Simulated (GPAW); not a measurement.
# C2HCl2F (SMILES F/C(Cl)=C\Cl): a first try and a second

Aim: the charge distribution of C2HCl2F at PBE/real-space grid (scalar-relativistic datasets).

The results are computed with GPAW 26.7.0.

2 further runs of the same task are left out: 1 that didn't finish, 1 set aside as unsound or not needed.

### 1 Starting point

The species is C2HCl2F (6 atoms), meant as a singlet with charge 0. As SMILES, `F/C(Cl)=C\Cl`. The shape is that of a GFN2-xTB optimisation.

Bond lengths: F1–C2 1.332 Å, C2–Cl3 1.712 Å, C2–C4 1.328 Å, C4–Cl5 1.712 Å, C4–H6 1.076 Å. Angles: F1–C2–Cl3 113.2°, F1–C2–C4 123.3°, Cl3–C2–C4 123.6°, C2–C4–Cl5 122.6°, C2–C4–H6 121.3°, Cl5–C4–H6 116.1°.

### 2 The input as first written

Input file c2hcl2f.py:

```python
import numpy as np
from ase import Atoms
from ase.units import Bohr
from gpaw import GPAW

positions_bohr = np.array(
              [[  0.659231,  -2.746301,  -1.674978],
               [  0.511058,  -1.062461,   0.191089],
               [  1.806824,  -2.117117,   2.962618],
               [ -0.535435,   1.201752,  -0.077743],
               [ -1.818861,   2.207446,  -2.872781],
               [ -0.622835,   2.516699,   1.471794]])
atoms = Atoms(['F', 'C', 'Cl', 'C', 'Cl', 'H'], positions=positions_bohr * Bohr)
atoms.center(vacuum=4.5)

calculator = GPAW(mode='fd', h=0.2, xc='PBE', maxiter=59, charge=3, txt='-')
atoms.calc = calculator

energy = atoms.get_potential_energy()
print(f'Energy                  {energy:.5f} eV')
forces = atoms.get_forces()
print('Forces (eV/Ang)')
for symbol, f in zip(atoms.symbols, forces):
    print(f'{symbol:2} {f[0]:9.4f} {f[1]:9.4f} {f[2]:9.4f}')
homo, lumo = calculator.get_homo_lumo()
print(f'HOMO: {homo:.3f} eV')
print(f'LUMO                    {lumo:.3f} eV')
print(f'Gap                     {lumo - homo:.3f} eV')
```

Run with:

```bash
$ python c2hcl2f.py > c2hcl2f.log
```

Log:

```text
[...]
Number of symmetries: 1
[...]
  Number of IBZ points: 1
[...]
Spin-components: 1 (collinear spins)
Bands:           21
[...]
  Valence electrons: 30.0
[...]
  Grid points: [56 60 60]
  Charge: 3.0  # |e|
[...]
    cutoffs:
[...]
occupation numbers:
  # Zero width
[...]
xc functional:
  name: PBE with 2 nearest neighbor stencil
[...]
|iter     |     time |      energy | eigst |  dens |
[...]
|iter:   1| 00:00:02 |   -5.002933 | +1.28 |       |
[...]
|iter:  23| 00:00:28 |   20.644733c| -7.87c| -4.44c|
Converged in 23 steps
[...]
Energy contributions relative to reference atoms: (reference = -29891.725970)
Energy contributions:
  Kinetic:         -21.065599
  Coulomb:          37.471656
  Zero:              1.028485
  External:          0.000000
  Xc:                3.210190
  Entropy:           0.000000
  Spinorbit:         0.000000
  ----------------------------
  Free energy:      20.644733
  Extrapolated:     20.644733
dipole moment: (16.347671, 17.977118, 18.091116)  # |e|*Ang
Fermi level: -27.828
Eigenvalues  # (at kpt = [0.000, 0.000, 0.000])
| band index |      eig [eV] | occ [0-2] |
|------------|---------------|-----------|
|          0 |       -51.003 |     2.000 |
|        ... |               |           |
|          5 |       -33.057 |     2.000 |
|          6 |       -32.923 |     2.000 |
|          7 |       -31.566 |     2.000 |
|          8 |       -30.889 |     2.000 |
|          9 |       -29.224 |     2.000 |
|         10 |       -29.199 |     2.000 |
|         11 |       -28.357 |     2.000 |
|         12 |       -27.909 |     2.000 |
|         13 |       -27.828 |     1.000 |
|         14 |       -26.267 |     0.000 |
[...]
Gap: 0.081 eV
Transition (v -> c):
[...]
Forces (eV/Ang)
F    -0.6193    1.8992    1.8483
C     3.8411   -9.1388   -0.2046
Cl   -0.3275    0.1954   -0.7716
C    -3.7273    6.3872   -3.2884
Cl    0.7308   -0.5732    1.4930
H    -0.2253    1.1798    0.8939
HOMO: -27.828 eV
LUMO                    -26.267 eV
Gap                     1.562 eV
```

Wall time 29 s (1 thread of Arm Neoverse V2, shared host); peak memory 0.69 GiB.

### 3 What went wrong

The run finished; that doesn't make the result usable.

The fault: the charge typed isn't that of the species meant. Among its listed settings the sound run differs in this, and the input shows the rest: charge 0 in place of 3.

### 4 Try two

Input file sp.py:

```python
import numpy as np
from ase import Atoms
from ase.units import Bohr, Debye
from gpaw import GPAW

# Atomic positions
positions_bohr = np.array(
              [[  0.659231,  -2.746301,  -1.674978],
               [  0.511058,  -1.062461,   0.191089],
               [  1.806824,  -2.117117,   2.962618],
               [ -0.535435,   1.201752,  -0.077743],
               [ -1.818861,   2.207446,  -2.872781],
               [ -0.622835,   2.516699,   1.471794]])
system = Atoms("FCClCClH", positions=positions_bohr * Bohr)
system.center(vacuum=4.5)

# Calculator
calc = GPAW(mode="fd", maxiter=100, xc="PBE", h=0.2, txt="-")
system.calc = calc

energy = system.get_potential_energy()
print(f"Energy = {energy:.5f} eV")
forces = system.get_forces()
print("Forces (eV/Ang)")
for symbol, f in zip(system.symbols, forces):
    print(f'{symbol:2} {f[0]:9.4f} {f[1]:9.4f} {f[2]:9.4f}')
dipole = system.get_dipole_moment() / Debye
print(f"Dipole = {np.linalg.norm(dipole):.3f} D")
homo, lumo = calc.get_homo_lumo()
print(f"HOMO = {homo:.3f} eV")
print(f"LUMO                    {lumo:.3f} eV")
print(f"Gap: {lumo - homo:.3f} eV")
```

Run with:

```bash
$ python3 sp.py
```

Log:

```text
[...]
Number of symmetries: 1
[...]
  Number of IBZ points: 1
[...]
Spin-components: 1 (collinear spins)
Bands:           21
[...]
  Valence electrons: 30.0
[...]
  Grid points: [56 60 60]
  Charge: 0.0  # |e|
[...]
    cutoffs:
[...]
occupation numbers:
  # Zero width
[...]
xc functional:
  name: PBE with 2 nearest neighbor stencil
[...]
|iter     |     time |      energy | eigst |  dens |
[...]
|iter:   1| 00:00:02 |  -31.079112 | +0.97 |       |
[...]
|iter:  15| 00:00:18 |  -29.370951c| -7.60c| -6.07c|
Converged in 15 steps
[...]
Energy contributions relative to reference atoms: (reference = -29891.725970)
Energy contributions:
  Kinetic:          31.957586
  Coulomb:         -33.576198
  Zero:              1.002135
  External:          0.000000
  Xc:              -28.754473
  Entropy:           0.000000
  Spinorbit:         0.000000
  ----------------------------
  Free energy:     -29.370951
  Extrapolated:    -29.370951
dipole moment: (0.012412, 0.130093, 0.221562)  # |e|*Ang
Fermi level: -3.889
Eigenvalues  # (at kpt = [0.000, 0.000, 0.000])
| band index |      eig [eV] | occ [0-2] |
|------------|---------------|-----------|
|          0 |       -31.846 |     2.000 |
|        ... |               |           |
|          7 |       -12.294 |     2.000 |
|          8 |       -11.223 |     2.000 |
|          9 |       -10.140 |     2.000 |
|         10 |        -9.443 |     2.000 |
|         11 |        -8.850 |     2.000 |
|         12 |        -8.499 |     2.000 |
|         13 |        -7.939 |     2.000 |
|         14 |        -6.252 |     2.000 |
|         15 |        -1.525 |     0.000 |
|         16 |        -1.337 |     0.000 |
[...]
Gap: 4.728 eV
Transition (v -> c):
[...]
Forces (eV/Ang)
F    -0.3181   -0.2525   -0.1278
C     0.1695   -0.3228    0.0747
Cl    0.0332   -0.0364    0.0921
C    -0.1442    0.2429   -0.1253
Cl   -0.0687    0.0797   -0.1910
H    -0.0026    0.1987    0.2559
Dipole = 1.236 D
HOMO = -6.252 eV
LUMO                    -1.525 eV
Gap: 4.728 eV
```

It took 19 s on 1 thread of Arm Neoverse V2, shared host; peak memory 0.62 GiB.

### 5 Summary of results

At PBE/real-space grid (scalar-relativistic datasets):

| quantity | value |
| --- | --- |
| energy as printed (from the program's reference atoms) | -29.3710 eV |
| dipole moment | 1.24 D |
| HOMO energy | -6.25 eV |
| LUMO energy | -1.52 eV |
| HOMO–LUMO gap | 4.73 eV |
